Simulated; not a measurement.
Start from `C=C(S)S` and change one atom or group to get `C=C(S)OC`.

PBE0-D4/def2-TZVP geometries, multiplicity 1. Each molecule was computed in one conformer, which needn't be the lowest.

```json
{"property": "HOMO energy (PBE0/def2-TZVPP) / eV", "`C=C(S)S`": "-6.59"}
{"property": "HOMO energy (B3LYP/def2-TZVPP) / eV", "`C=C(S)S`": "-6.37"}
{"property": "LUMO energy (ωB97M-V/def2-TZVPP) / eV", "`C=C(S)S`": "1.57"}
{"property": "HOMO–LUMO gap (PBE0/def2-TZVPP) / eV", "`C=C(S)S`": "6.12"}
{"property": "LUMO energy (PBE0/def2-TZVPP) / eV", "`C=C(S)S`": "-0.48"}
{"property": "LUMO energy (PBE/def2-TZVPP) / eV", "`C=C(S)S`": "-1.41"}
```

(1) Give the same properties after the change, and the shifts. (An estimate is asked.)

## Answers

(1) Computed: 
```
                             property  `C=C(S)OC`  shift
   HOMO energy (PBE0/def2-TZVPP) / eV       -6.45   0.14
  HOMO energy (B3LYP/def2-TZVPP) / eV       -6.24   0.13
LUMO energy (ωB97M-V/def2-TZVPP) / eV        2.34   0.77
 HOMO–LUMO gap (PBE0/def2-TZVPP) / eV        6.79   0.67
   LUMO energy (PBE0/def2-TZVPP) / eV        0.33   0.81
    LUMO energy (PBE/def2-TZVPP) / eV       -0.66   0.75
```

With PBE0 the HOMO rises by 0.14 eV and the LUMO rises by 0.81 eV, so the gap widens by about 0.67 eV. PBE moves the HOMO by 0.19 eV and ωB97M-V by 0.08 eV.

B3LYP here is the variant with VWN-RPA as its local correlation; programs differ in this.

Positive LUMOs are unbound, so they and the gaps depend on the basis.

Wall-clock times of runs on species here (8 to 11 atoms): PBE0-D4/def2-TZVPP single point (2 runs), 2.1 to 3.4 s each on 2 to 4 threads; wB97M-V/def2-TZVPP single point (2 runs), 8 to 13 s each on 2 to 4 threads; PBE0-D4/def2-TZVP relaxation (2 runs), 20 to 27 s each on 2 to 4 threads; PBE0-D4/def2-TZVP vibrational analysis, 2 min on 2 threads. They ran on Arm Neoverse V1 or Arm Neoverse V2. The hosts were shared, so the times are rough. The program was a development build.
